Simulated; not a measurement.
The input, for the program:

```yaml
crystal:
  periodic: [false, false, false]
  atoms:
    - {symbol: Al, position_ang: [-0.000005, -0.119480, 2.946938]}
    - {symbol: Al, position_ang: [-0.000014, 0.077838, 0.382282]}
    - {symbol: N, position_ang: [-0.000007, -0.302525, -1.274166]}
    - {symbol: H, position_ang: [0.000027, 0.344168, -2.055055]}
basis:
  gaussian: {orbitals: 6-31G}
correlation: {active_space: {window: {electrons: 2, orbitals: 5}, states: [{multiplicity: 1, weights: [1, 1, 1]}, {multiplicity: 3, weights: [1]}], root: 2}}
charge: 1
```

```sh
$ dft run in.yaml --threads 1 --pin off --events-out ev --progress --plain --max-ram 2393MiB
```

Problem. One thing in this input was set wrong on purpose, beside settings that are merely unusual. What is the gravest fault, and what does the program do?

Solution. Unknown input key. How the run ends: refused.
```
Error: YAML parse error: error: line 11 column 1: unknown field `charge`, expected one of crystal, accuracy, basis, kpoints, hamiltonian, magnetization, projection, total_charge, correlation, batch, efield, external_charges, scf, relax, neb, saddle, md, ramp, phonons, dielectric, real_time, elastic, magnetic_configurations, gw, evaluate, workflow, output, checkpoint, execution
  --> <input>:11:1
   |
 9 |   gaussian: {orbitals: 6-31G}
10 | correlation: {active_space: {window: {electrons: 2, orbitals: 5},…
11 | charge: 1
   | ^ unknown field `charge`, expected one of crystal, accuracy, basis, kpoints, hamiltonian, magnetization, projection, total_charge, correlation, batch, efield, external_charges, scf, relax, neb, saddle, md, ramp, phonons, dielectric, real_time, elastic, magnetic_configurations, gw, evaluate, workflow, output, checkpoint, execution
```

Time and hardware: the run behind this (4 atoms in its input) lasted 0.03 s of wall time on one thread of Arm Neoverse V2. The host was shared, so the time is rough. The program was a development build.
